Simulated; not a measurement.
What a trial cell of IrPt₃ relaxes into

Level of theory: DFT PBE, scalar-relativistic, plane waves, PAW. Cutoff 420 eV, Γ-centred k mesh, Gaussian smearing, no spin polarisation in the final step.

IrPt₃ was placed on the Li3N structure type (P6/mmm, No. 191), with Ir in place of N, Pt in place of Li, at a guessed volume.

```xyz
4
Lattice="4.1039 0.0000 0.0000 -2.0520 3.5541 0.0000 0.0000 0.0000 4.3313" Properties=species:S:1:pos:R:3 pbc="T T T"
Ir    0.0000    0.0000    0.0000
Pt    0.0000    0.0000    2.1656
Pt    0.0000    2.3694    0.0000
Pt    2.0520    1.1847    0.0000
```

Cell and atoms relax at zero pressure; the relaxation can't lower the symmetry of the start. After a coarse first stage the cell is made exact in the group found at 0.06 Å.

Formation energies are uncorrected and refer to the elements' standard structures at the same level.

(1) Describe the relaxed structure.

(2) What are its volume, energy, density and gap?

Results:

(1) It keeps P6/mmm (No. 191). The result has the Li3N structure. Conventional cell: a = 4.570 Å, c = 4.824 Å. Ir has 2 Pt at 2.41 Å and 6 Pt at 2.64 Å; Pt on Wyckoff site b (1 atom of the primitive cell) has 2 Ir at 2.41 Å; Pt on Wyckoff site c (2 atoms of the primitive cell) is coordinated by 3 Ir at 2.64 Å and 3 Pt at 2.64 Å.

Space group P6/mmm (No. 191). a = 4.570 Å, b = 4.570 Å, c = 4.824 Å, α = 90.00°, β = 90.00°, γ = 120.00°
| atom | site | symmetry | x | y | z |
| --- | --- | --- | --- | --- | --- |
| Ir | 1a | 6/mmm | 0.0000 | 0.0000 | 0.0000 |
| Pt | 1b | 6/mmm | 0.0000 | 0.0000 | 0.5000 |
| Pt | 2c | -6m2 | 0.3333 | 0.6667 | 0.0000 |

(2) The volume per atom is 21.82 Å³. The density is 14.79 g/cm³, the energy over the elements is 0.97 eV/atom and the gap on the 12×12×10 mesh is 0 eV (a metal).

The final run used a 12×12×10 mesh on its 4-atom cell and 0.10 eV smearing. The k mesh leaves about 4 meV/atom of noise in metals. Spin–orbit coupling is left out. Symmetry constrained the relaxation, so the result can be a saddle point. The steps took about 90 core-seconds in all.

Cost: 3 runs of about 1.5 core-minutes in all, on AMD EPYC 7B13 (Zen 3) (shared hosts).